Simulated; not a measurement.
C3H5NS can be A, `NC1=CSC1`, or B, `C=C=NCS`.

Program: an electronic-structure code. Geometries: PBE0-D4/def2-TZVP. ΔE: electronic, gas phase. CCSD(T)/CBS adds triple-zeta CCSD(T) − MP2 to the extrapolated MP2 energy (def2 sets, frozen cores). DFT in def2-TZVPP. B3LYP here is the variant with VWN-RPA as its local correlation; programs differ in this. One conformer a species, not always the lowest.

Problem. Which is lower in electronic energy at CCSD(T)/CBS, and by how much? (Estimate.)

Solution. Computed: A, by 48.5 kJ/mol.

Problem. Give E(B) − E(A) in kJ/mol with CCSD(T)/def2-TZVPP, B3LYP-D4, B3LYP, r2SCAN-D4, HF/def2-TZVPP, ωB97M-V, PBE-D4. (An estimate is asked.)

Solution. The calculation gave: CCSD(T)/def2-TZVPP 40.5, B3LYP-D4 24.3, B3LYP 20.1, r2SCAN-D4 36.1, HF/def2-TZVPP 17.1, ωB97M-V 42.5, PBE-D4 42.0. None reverses the order clearly.

Largest T1 diagnostic: 0.013.

From PBE to PBE0 (25 % exact exchange), in def2-TZVPP and without D4, E(B) − E(A) moves by +11.6 kJ/mol. In def2-TZVPP, CCSD(T) changes the Hartree–Fock value by +23.5 kJ/mol (the triples alone add +1.4 kJ/mol) and MP2 changes it by +34.4 kJ/mol.

Wall-clock times of runs on species here (10 atoms): PBE-D4/def2-TZVPP single point (2 runs), 0.85 to 2.8 s each; CCSD(T)/def2-TZVPP single point (2 runs), 27 s to 1.7 min each. They ran on 4 threads of AMD EPYC 9R45 or Arm Neoverse V1. The hosts were shared, so the times are rough. The program was a development build.
